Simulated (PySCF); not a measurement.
# HNO3 (peroxynitrous acid) at B2PLYP/aug-cc-pVDZ

What is the vertical singlet–triplet gap of HNO3 (peroxynitrous acid) at B2PLYP/aug-cc-pVDZ? 

The calculation is run with PySCF 2.14.0.

### 1 The system as given

HNO3 has 5 atoms, charge 0, and is taken as a singlet. SMILES: `O=NOO`. Geometry: relaxed at GFN2-xTB. This is one conformer, not always the lowest.

Bond lengths: O1–N2 1.201 Å, N2–O3 1.273 Å, O3–O4 1.436 Å, O4–H5 0.984 Å. Angles: O1–N2–O3 119.9°, N2–O3–O4 119.3°, O3–O4–H5 102.4°.

### 2 A single-point energy at B2PLYP/aug-cc-pVDZ

The input, run.py:

```python
# peroxynitrous acid
from pyscf import gto, dft, mp

system = gto.M(
    atom=[
    ('O', (0.065910, -0.913420, 1.047340)),
    ('N', (-0.887330, -0.616080, 0.379900)),
    ('O', (-0.768700, 0.249290, -0.545570)),
    ('O', (0.510450, 0.860430, -0.776300)),
    ('H', (1.079670, 0.419780, -0.105350)),
],
    spin=0,
    basis='aug-cc-pvdz',
    max_memory=1860,
    verbose=3,
)

mf = dft.RKS(system, xc='0.53*HF + 0.47*B88, 0.73*LYP')
mf.conv_tol = 1e-10
mf.grids.level = 8
mf.kernel()
if not mf.converged:
    mf = mf.newton().run(mf.mo_coeff, mf.mo_occ)

pt = mp.MP2(mf, frozen=4).run()
e_final = mf.e_tot + 0.27 * pt.e_corr
print('PT2 part  %.8f' % (0.27 * pt.e_corr))
print('E(%s) = %.9f' % ('B2PLYP', e_final))
```

Launch:

```
OMP_NUM_THREADS=1 python run.py
```

Output:

```text
converged SCF energy = -280.399677681354
E(RMP2) = -281.381931558995  E_corr = -0.982253877640103
E(SCS-RMP2) = -281.34189920065  E_corr = -0.942221519295955
PT2 part  -0.26520855
E(B2PLYP) = -280.664886228
```

Wall time 40 s (1 thread of Arm Neoverse V1, shared host); peak memory 0.52 GiB.

### 3 The triplet, same level

The input, run.py:

```python
from pyscf import gto, dft, mp

mol = gto.M(
    atom=[
    ('O', (0.065910, -0.913420, 1.047340)),
    ('N', (-0.887330, -0.616080, 0.379900)),
    ('O', (-0.768700, 0.249290, -0.545570)),
    ('O', (0.510450, 0.860430, -0.776300)),
    ('H', (1.079670, 0.419780, -0.105350)),
],
    spin=2,
    basis='aug-cc-pvdz',
    verbose=4,
    max_memory=1860,
)

mf = dft.UKS(mol, xc='0.53*HF + 0.47*B88, 0.73*LYP')
mf.conv_tol = 1e-10
mf.grids.level = 8
mf.kernel()
if not mf.converged:
    mf = mf.newton().run(mf.mo_coeff, mf.mo_occ)

pt = mp.MP2(mf, frozen=4).run()
energy = mf.e_tot + 0.27 * pt.e_corr
print('PT2 part  %.8f' % (0.27 * pt.e_corr))
print('E = %.10f Eh' % energy)
```

Launch:

```
OMP_NUM_THREADS=1 python run.py
```

Output:

```text
PySCF version 2.14.0

[INPUT] num. atoms = 5
[INPUT] num. electrons = 32
[INPUT] charge = 0
[INPUT] spin (= nelec alpha-beta = 2S) = 2
[INPUT] symmetry False subgroup None
[INPUT] Mole.unit = angstrom
[INPUT] Symbol           X                Y                Z      unit          X                Y                Z       unit  Magmom
[INPUT]  1 O      0.065910000000  -0.913420000000   1.047340000000 AA    0.124551848870  -1.726113636700   1.979185759302 Bohr   0.0
[INPUT]  2 N     -0.887330000000  -0.616080000000   0.379900000000 AA   -1.676810682110  -1.164222470822   0.717906954722 Bohr   0.0
[INPUT]  3 O     -0.768700000000   0.249290000000  -0.545570000000 AA   -1.452632471953   0.471089825593  -1.030977881779 Bohr   0.0
[INPUT]  4 O      0.510450000000   0.860430000000  -0.776300000000 AA    0.964610700284   1.625977049360  -1.466994390500 Bohr   0.0
[INPUT]  5 H      1.079670000000   0.419780000000  -0.105350000000 AA    2.040280604909   0.793269232570  -0.199082647223 Bohr   0.0

nuclear repulsion = 123.36913817841
number of shells = 37
number of NR pGTOs = 151
number of NR cGTOs = 101
basis = aug-cc-pvdz
ecp = {}

******** <class 'pyscf.dft.uks.UKS'> ********
method = UKS
initial guess = minao
damping factor = 0
level_shift factor = 0
DIIS = <class 'pyscf.scf.diis.CDIIS'>
diis_start_cycle = 1
diis_space = 8
diis_damp = 0
SCF conv_tol = 1e-10
SCF conv_tol_grad = None
SCF max_cycles = 50
direct_scf = True
direct_scf_tol = 1e-13
number electrons alpha = 17  beta = 15
XC library pyscf.dft.libxc version 7.0.0
    S. Lehtola, C. Steigemann, M. J.T. Oliveira, and M. A.L. Marques.,  SoftwareX 7, 1–5 (2018)
XC functionals = 0.53*HF + 0.47*B88, 0.73*LYP
[... 18 lines left out ...]
[... the frontier-level lines of each cycle are left out ...]
[... 45 lines left out ...]
cycle= 12 E= -280.303522262461  delta_E= -2.64e-07  |g|= 0.000153  |ddm|= 0.0011
cycle= 13 E= -280.303522321225  delta_E= -5.88e-08  |g|= 0.000111  |ddm|= 0.000649
cycle= 14 E= -280.303522343149  delta_E= -2.19e-08  |g|= 6.46e-05  |ddm|= 0.000342
cycle= 15 E= -280.30352235347  delta_E= -1.03e-08  |g|= 2.7e-05  |ddm|= 0.000268
cycle= 16 E= -280.303522355592  delta_E= -2.12e-09  |g|= 9.85e-06  |ddm|= 0.000112
cycle= 17 E= -280.303522355744  delta_E= -1.52e-10  |g|= 5.78e-06  |ddm|= 2.58e-05
cycle= 18 E= -280.303522355799  delta_E= -5.53e-11  |g|= 3.18e-06  |ddm|= 1.35e-05
Extra cycle  E= -280.303522355805  delta_E= -6.65e-12  |g|= 3.41e-06  |ddm|= 5.36e-06
converged SCF energy = -280.303522355805  <S^2> = 2.0181405  2S+1 = 3.0120694

******** <class 'pyscf.mp.ump2.UMP2'> ********
nocc = (np.int64(13), np.int64(11)), nmo = (97, 97)
frozen orbitals 4
E(UMP2) = -281.198981080103  E_corr = -0.8954587242974
E(SCS-UMP2) = -281.158852525259  E_corr = -0.855330169453993
E_corr(same-spin) = -0.252946499657177
E_corr(oppo-spin) = -0.642512224640223
PT2 part  -0.24177386
E = -280.5452962114 Eh
```

It took 98 s on 1 thread of Arm Neoverse V1, shared host; peak memory 0.55 GiB.

### 4 Summary of results

Level: B2PLYP/aug-cc-pVDZ, 4 core orbitals frozen.

```
                                                         quantity          value
                                            singlet: total energy  -280.66489 Eh
                                singlet: dipole moment (SCF part)         0.86 D
                       singlet: HOMO energy (SCF part's orbitals)      -10.56 eV
                       singlet: LUMO energy (SCF part's orbitals)       -0.75 eV
                     singlet: HOMO–LUMO gap (SCF part's orbitals)        9.81 eV
                                            triplet: total energy  -280.54530 Eh
                                triplet: dipole moment (SCF part)         1.15 D
triplet: HOMO energy (SCF part's orbitals) (highest over α and β)       -7.71 eV
 triplet: LUMO energy (SCF part's orbitals) (lowest over α and β)       -3.43 eV
                                                    triplet: ⟨S²⟩          2.018
                 vertical energy of the triplet above the singlet       3.254 eV
```

**Reading.** At this shape the triplet lies 3.25 eV (314 kJ/mol) above the singlet. Mulliken charges (singlet) run from -0.47 on O1 to +0.60 on N2; in a basis this large or diffuse they mean little. Mulliken charges (triplet) run from -0.40 on O1 to +0.58 on N2; in a basis this large or diffuse they mean little.
